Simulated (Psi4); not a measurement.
**[S2]2− ([S2]2-): an attempt with Psi4**

Wanted: the energy of [S2]2− ([S2]2-).

Program for the calculation: Psi4 1.11.

6 further runs of the same task are left out: 3 that didn't finish, 3 set aside as unsound or not needed.

### Step 1. The system as given

[S2]2− has 2 atoms, charge -2, and is taken as a singlet. The shape is that of a GFN2-xTB optimisation.

Bond lengths: S1–S2 2.044 Å.

### Step 2. The run

s2.xyz

```xyz
2
S2
S      0.701260    -0.595700    -0.444390
S     -0.701260     0.595700     0.444390
```

job.py

```python
import psi4

psi4.set_memory(1600000000)
psi4.set_num_threads(1)
psi4.set_output_file('run.log', False)

with open('s2.xyz') as f:
    atoms = ''.join(f.readlines()[2:])
geom = psi4.geometry('-2 1\n' + atoms + '')

options = {'basis': '6-31+G**', 'scf_type': 'df', 'freeze_core': True, 'mp_type': 'df', 'num_frozen_uocc': 1, 'maxiter': 100, 'mom_start': 5}
psi4.set_options(options)

e_tot, wfn = psi4.energy('omp3', return_wfn=True)
print('E =', round(e_tot, 9))
for k, v in sorted(psi4.core.scalar_variables().items()):
    print(f'{k:45s} {v:18.10f}')
```

Started as:

```bash
$ python job.py
```

run.log:

```text
Remigio,

    h
    h
    h

    -----------------------------------------------------------------------

    Memory:     1.5 GiB
    Threads:    1
                ecpint, einsums, f̶o̶r̶t̶e̶, gauxc, gcp, g̶d̶m̶a̶, geometric, g̶p̶u̶_̶d̶f̶c̶c̶,
                i̶n̶t̶e̶g̶r̶a̶t̶o̶r̶x̶x̶, i̶p̶i̶, libefp, m̶d̶i̶, m̶p̶2̶d̶, m̶r̶c̶c̶, ooo,
                o̶p̶e̶n̶f̶e̶r̶m̶i̶o̶n̶p̶s̶i̶4̶, pcmsolver, p̶s̶i̶4̶f̶o̶c̶k̶c̶i̶, p̶s̶i̶x̶a̶s̶,
                p̶y̶e̶i̶n̶s̶u̶m̶s̶, r̶e̶s̶p̶, s̶i̶m̶i̶n̶t̶, s̶n̶s̶m̶p̶2̶,
                v̶2̶r̶d̶m̶_̶c̶a̶s̶s̶c̶f̶

    For method 'OMP3', SCF Algorithm Type (re)set to DISK_DF.

   => Loading Basis Set <=

    Name: 6-31+G**
    Role: ORBITAL
    Keyword: BASIS

         ---------------------------------------------------------
                                   SCF
                              RHF Reference
                        1 Threads,   1525 MiB Core
         ---------------------------------------------------------

  ==> Geometry <==

    Molecular point group: d2h
    Full point group: D_inf_h

    Geometry (in Angstrom), charge = -2, multiplicity = 1:

       Center              X                  Y                   Z               Mass
    ------------   -----------------  -----------------  -----------------  -----------------
         S            1.021815320740     0.000000000000     0.000000000000    31.972071174400
[... 90 lines left out ...]
                           Total Energy        Delta E     RMS |[F,P]|
[... 3 lines left out ...]
   @DF-RHF iter   2:  -794.85200346084264   -1.04681e-01   1.12027e-02 DIIS/ADIIS
[... 2 lines left out ...]
   @DF-RHF iter   5:  -794.88408106738666   -1.11223e-04   6.10534e-05 DIIS/MOM
[... 2 lines left out ...]
   @DF-RHF iter   8:  -794.88408410162447   -3.03419e-09   3.62622e-07 DIIS/MOM
[... 2 lines left out ...]
   @DF-RHF iter  11:  -794.88408410174657    1.13687e-13   1.43092e-09 DIIS/MOM
[... 30 lines left out ...]
  @DF-RHF Final Energy:  -794.88408410174657
[... 5 lines left out ...]
    Two-Electron Energy =                 385.2910052775505960
[... 16 lines left out ...]
 Dipole Y            :          0.0000000            0.0000000            0.0000000
[... 61 lines left out ...]
  E_CONVERGENCE                 => 1e-06           !
[... 20 lines left out ...]
  MBIS_D_CONVERGENCE            => (empty)
[... 54 lines left out ...]
  R_CONVERGENCE                 => (empty)
[... 15 lines left out ...]
	Warning: cc_lambda option is changed to TRUE
	For this residual convergence, default PCG convergence is:     1.00e-07
	For this energy convergence, default RMS orbital gradient is:     3.16e-07
	For this energy convergence, default MAX orbital gradient is:     2.00e-06

 ==============================================================================
 ==============================================================================
 ==============================================================================

                     DF-OMP3 (DF-OO-MP3)

 ==============================================================================
 ==============================================================================
 ==============================================================================
```

Standard output:

```text
Traceback (most recent call last):
  File "job.py", line 14, in <module>
    e_tot, wfn = psi4.energy('omp3', return_wfn=True)
RuntimeError:
Fatal Error: Frozen virtual approximation is not available for orbital-optimized methods.
```

Wall time 1.4 s (1 thread of Intel Xeon Platinum 8488C (Sapphire Rapids), shared host); peak memory 0.2 GiB.

### Step 3. Diagnosis

The job stopped with an error part of the way.

The log says `Fatal Error: Frozen virtual approximation is not available for orbital-optimized methods.`. As typed, the program can't run this.
